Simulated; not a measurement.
# C3FNS: single point in a Gaussian basis in Python

Wanted for C3FNS: a single point in a Gaussian basis.

All numbers are computed with an electronic-structure code, driven from Python. Level of theory: PBE/def2-SVP.

## 1. The structure

Bond lengths: N1–C2 1.161 Å, C2–C3 1.413 Å, C3–F4 1.350 Å, C3–C5 1.296 Å, C5–S6 1.801 Å. Angles: N1–C2–C3 180.0°, C2–C3–F4 119.8°, C2–C3–C5 119.5°, F4–C3–C5 120.7°, C3–C5–S6 179.6°.

Input file c3fns.xyz:

```xyz
6

N    -2.22420   -0.94990   -0.17020
C    -1.25840   -0.30900   -0.10650
C    -0.08290    0.47200   -0.02910
F    -0.16500    1.81740   -0.09740
C     1.06470   -0.11400    0.10700
S     2.66580   -0.91650    0.29620
```

## 2. The code

File energy.py:

```python
import warnings

import dft as az

warnings.simplefilter("ignore", az.DeckWarning)

mol = az.Crystal.molecule_from_extxyz("c3fns.xyz")

base = (
    mol.calculation()
    .basis(gaussian="def2-SVP")
    .functional("pbe")
)
result = base.run(threads=1, backend="cpu")
report = result.report

print("reference energy %16.6f eV" % report["reference_energy_ev"])
print("total energy     %16.6f eV" % report["free_energy_ev"])
print("occupied orbitals outside the frozen core (up, down):", report["n_occupied"], " frozen:", report["n_frozen"], " virtual:", report["n_virtual"])

state = report["mean_field"]["state"]
print(f"mean field: {state['energy']['hartree']:.7f} Ha, <S^2> = {abs(state['spin_squared']):.4f}, stability: {state.get('stability', {}).get('kind')}")
```

## 3. The calls as engine input

The package turns the script's settings into the engine's input:

```yaml
crystal:
  periodic: [false, false, false]
  atoms:
    - { symbol: "N", position_ang: [-2.2242, -0.9499, -0.1702] }
    - { symbol: C, position_ang: [-1.2584, -0.309, -0.1065] }
    - { symbol: C, position_ang: [-0.0829, 0.472, -0.0291] }
    - { symbol: F, position_ang: [-0.165, 1.8174, -0.0974] }
    - { symbol: C, position_ang: [1.0647, -0.114, 0.107] }
    - { symbol: S, position_ang: [2.6658, -0.9165, 0.2962] }
basis:
  gaussian:
    orbitals: def2-SVP
hamiltonian:
  xc: pbe
```

## 4. Running it

Started as:

```sh
python energy.py
```

The program printed:

```text
reference energy    -18127.919485 eV
total energy        -18127.919485 eV
occupied orbitals outside the frozen core (up, down): [25, 25]  frozen: 0  virtual: [63, 63]
mean field: -666.1887535 Ha, <S^2> = 0.0000, stability: minimum
```

Run time: 1.9 s. Hardware: 1 thread of AMD EPYC 9B14 (Zen 4), shared host; peak memory 0.18 GiB.

## 5. What the engine kept of the run

The report of the run holds:

```tsv
item	value
SCF cycles in all	24
orbitals	88
total energy (eV)	-18127.91948
```

## 6. Outcome

| quantity | value |
| --- | --- |
| total energy | -18127.9195 eV |

In words: The run converged in 24 cycles with 88 orbitals. The geometry is a force-field or estimated start, not a minimum of this method, and the basis set is short of its limit.
